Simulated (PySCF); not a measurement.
**UCCSD(T)/STO-6G run of SiNH4 (SMILES N[SiH2])**

What is the vertical ionisation energy of SiNH4 at UCCSD(T)/STO-6G? The job is set up through a Python script.

The calculation is run with PySCF 2.14.0.

4 further runs of the same task are left out: 4 set aside as unsound or not needed.

### Step 1. The structure to begin with

SiNH4 has 6 atoms, charge 0, and is taken as a doublet. As SMILES, `N[SiH2]`. The shape is that of a PBE0-D4/def2-TZVP optimisation. This is one conformer, not always the lowest.

Bond lengths: N1–Si2 1.725 Å, N1–H3 1.008 Å, N1–H4 1.008 Å, Si2–H5 1.493 Å, Si2–H6 1.493 Å. Angles: N1–Si2–H5 107.3°, N1–Si2–H6 107.3°, Si2–N1–H3 119.9°, Si2–N1–H4 119.9°, H5–Si2–H6 110.5°, H3–N1–H4 110.9°.

### Step 2. The energy at UCCSD(T)/STO-6G

Input file input.py:

```python
from pyscf import gto, scf, cc

mol = gto.Mole()
mol.atom = '''
N       -0.062300      -0.863500       0.020900
Si       0.307400       0.815300       0.161600
H        0.565000      -1.475900      -0.476400
H       -0.503600      -1.346500       0.787600
H        0.657400       1.307800      -1.204100
H       -0.921600       1.498900       0.664300
'''
mol.verbose = 3
mol.max_memory = 1860
mol.spin = 1
mol.basis = 'sto-6g'
mol.build()

myscf = scf.UHF(mol)
myscf.conv_tol = 1e-10
myscf.kernel()
if not myscf.converged:
    myscf = myscf.newton().run(myscf.mo_coeff, myscf.mo_occ)

mycc = cc.CCSD(myscf, frozen=6)
mycc.kernel()
e_t = mycc.ccsd_t()
energy = mycc.e_tot + e_t
print('E(%s) = %.9f' % ('CCSD(T)', energy))
```

The run is started by

```
$ OMP_NUM_THREADS=1 python input.py
```

Log:

```text
converged SCF energy = -344.436814025039  <S^2> = 0.75153393  2S+1 = 2.0015333
E(UCCSD) = -344.542076913423  E_corr = -0.1052628883842269
UCCSD(T) correction = -0.00123712004948244
E(CCSD(T)) = -344.543314033
```

Wall time 1 s (1 thread of Arm Neoverse V1, shared host); peak memory 0.1 GiB.

### Step 3. The singlet cation

Input file job.py:

```python
from pyscf import gto, cc

molecule = gto.Mole()
molecule.atom = [
    ('N', (-0.062300, -0.863500, 0.020900)),
    ('Si', (0.307400, 0.815300, 0.161600)),
    ('H', (0.565000, -1.475900, -0.476400)),
    ('H', (-0.503600, -1.346500, 0.787600)),
    ('H', (0.657400, 1.307800, -1.204100)),
    ('H', (-0.921600, 1.498900, 0.664300)),
]
molecule.verbose = 3
molecule.max_memory = 1860
molecule.basis = 'sto-6g'
molecule.charge = 1
molecule.build()

calc0 = molecule.RHF()
calc0.conv_tol = 1e-10
calc0.kernel()
if not calc0.converged:
    calc0 = calc0.newton().run(calc0.mo_coeff, calc0.mo_occ)

mycc = cc.CCSD(calc0, frozen=6)
mycc.kernel()
e_t = mycc.ccsd_t()
energy = mycc.e_tot + e_t
print('E(%s) = %.9f' % ('CCSD(T)', energy))
```

The run is started by

```
$ OMP_NUM_THREADS=1 python job.py
```

Log:

```text
converged SCF energy = -344.255356132039
E(CCSD) = -344.4035577960154  E_corr = -0.1482016639759561
CCSD(T) correction = -0.00619909400223294
E(CCSD(T)) = -344.409756890
```

Wall time 1.1 s (1 thread of Arm Neoverse V1, shared host); peak memory 0.12 GiB.

### Step 4. Outcome

Level: UCCSD(T)/STO-6G, 6 core orbitals frozen.

```
                                                                 quantity          value
                                              doublet SiNH4: total energy  -344.54331 Eh
                      doublet SiNH4: dipole moment (Hartree–Fock density)         1.60 D
doublet SiNH4: HOMO energy (Hartree–Fock orbitals) (highest over α and β)       -5.54 eV
 doublet SiNH4: LUMO energy (Hartree–Fock orbitals) (lowest over α and β)        6.57 eV
               doublet SiNH4: correlation energy (6 core orbitals frozen)     -106.5 mEh
                                            doublet SiNH4: (T) correction      -1.24 mEh
                         doublet SiNH4: ⟨S²⟩ of the reference determinant          0.752
                                             doublet SiNH4: T1 diagnostic          0.017
                                             singlet cation: total energy  -344.40976 Eh
                      singlet cation: HOMO energy (Hartree–Fock orbitals)      -16.69 eV
                      singlet cation: LUMO energy (Hartree–Fock orbitals)       -4.17 eV
                    singlet cation: HOMO–LUMO gap (Hartree–Fock orbitals)       12.51 eV
              singlet cation: correlation energy (6 core orbitals frozen)     -154.4 mEh
                                           singlet cation: (T) correction      -6.20 mEh
                                            singlet cation: T1 diagnostic          0.046
                       vertical ionisation energy (to the singlet cation)       3.634 eV
```

In words: The vertical ionisation energy comes to 3.63 eV (351 kJ/mol). Only the singlet of the ionised species was computed; a triplet could lie lower. In a minimal basis such a difference can be off by several eV, whatever the method. The triples (doublet SiNH4) make up 1.2 % of the correlation energy. The T1 diagnostic (singlet cation) of 0.046 is above the customary mark for such species, so a single reference may not serve. Mulliken charges (singlet cation) of the mean-field density run from -0.52 on N1 to +1.04 on Si2; they depend strongly on the basis.
